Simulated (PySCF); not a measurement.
Dipole moment of molecules with a metal or metalloid centre, at PBE and at CAM-B3LYP.

Values in D, from PySCF. Where two bases are given, the first is that of PBE. CAM-B3LYP is a level with its own limits.

```tsv
system	basis	PBE	CAM-B3LYP	PBE − CAM-B3LYP
C[SiH2][O][Ge]([CH3])([CH3])[CH3] singlet	def2-SVP	1.46	1.49	-0.03
Si(OMe)2(NH2)2 singlet	def2-SVP	1.36	1.36	0.00
Ge(NH2)4 singlet	def2-TZVP	0.00	0.00	0.00
In(F)2(OH)(OH2) singlet	def2-TZVP	3.36	3.39	-0.03
In(H)(Cl)2 singlet	def2-TZVP	2.47	2.68	-0.21
Ge(F)(Me)(Vi)2 singlet	def2-TZVP	2.72	2.94	-0.22
Sn(H)3(I) singlet	def2-TZVP	1.89	2.09	-0.20
B(H)(OEt)(NH2) singlet	def2-TZVP	0.44	0.33	0.10
Se(H)(SH) singlet	def2-TZVP	1.06	1.11	-0.05
Mo(Bz)(CO)3 singlet	def2-SVP	5.60	6.09	-0.49
[SiH3]O[SiH2][SiH2][SeH] singlet	def2-TZVP	1.85	2.11	-0.26
FCC[Si](Cl)(Cl)Cl singlet	def2-TZVP	0.32	0.44	-0.12
FC(F)(F)[SiH2][SiH2][Si](F)(F)F singlet	def2-TZVP	0.67	0.46	0.21
F[Si](F)(F)F singlet	def2-TZVP	0.00	0.00	0.00
CC(C)[SiH2]Cl singlet	def2-TZVP	1.55	1.59	-0.04
CO[SiH2][SiH2]OC singlet	def2-TZVP	0.00	0.00	0.00
O=Cc1ccc([SiH3])cc1 singlet	def2-SVP	2.68	2.83	-0.15
CC(=O)C[SiH2]C(=O)O singlet	def2-TZVP	2.40	2.83	-0.43
C=CC[SiH2]O[SiH3] singlet	def2-TZVP	0.38	0.35	0.04
C=C/C=C\[SiH3] singlet	def2-TZVP	0.81	0.76	0.06
CC(C)C[SeH] singlet	def2-TZVP	1.61	1.62	-0.01
CC(C)(C)CC[SeH] singlet	def2-SVP	1.42	1.43	-0.01
```

Task: What do these rows say about the size and sign of the difference from CAM-B3LYP?

Result: The mean difference from CAM-B3LYP is -0.08 D (median -0.03) and the mean absolute one 0.12 D (median 0.05); PBE lies above in 6 and below in 16 of 22 cases. It is closest for Ge(NH2)4 singlet (0.00), F[Si](F)(F)F singlet (0.00), CO[SiH2][SiH2]OC singlet (0.00) and furthest off for Mo(Bz)(CO)3 singlet (-0.49), CC(=O)C[SiH2]C(=O)O singlet (-0.43), [SiH3]O[SiH2][SiH2][SeH] singlet (-0.26).
